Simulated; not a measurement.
Input file for the program: R-CCSD(T)/aug-cc-pVDZ on NH3 (SMILES N) with ghost functions, monomers drawn apart or pushed together.

Input:
```yaml
crystal:
  periodic: [false, false, false]
  atoms:
    - {symbol: N, position_ang: [-0.36511911, -0.21450726, 3.60480579]}
    - {symbol: H, position_ang: [-0.92391333, -0.84569273, 4.17607312]}
    - {symbol: H, position_ang: [0.59982593, -0.24830617, 3.92698351]}
    - {symbol: H, position_ang: [-0.69932447, 0.73672152, 3.74454647]}
basis:
  gaussian:
    orbitals: aug-cc-pVDZ
    ghost_atoms:
      - {symbol: B, position_ang: [-0.50137008, -0.65926087, 2.17377004]}
      - {symbol: Br, position_ang: [0.68957657, 0.74433087, 1.27651766]}
      - {symbol: H, position_ang: [-0.02900215, -1.75213082, 2.06341023]}
      - {symbol: H, position_ang: [-1.64117787, -0.52908528, 1.83677519]}
magnetization: {spin_polarized: false}
correlation: {method: ccsd_t, electrons: outside_noble_gas}
scf: {lower_state_search: off}
```

Predict the final total energy.

-56.4286 hartree (reference determinant -56.2060, T1 diagnostic 0.010).

How many basis functions does it have, and what does it roughly cost on one machine?

127 functions; roughly 10 core-seconds.
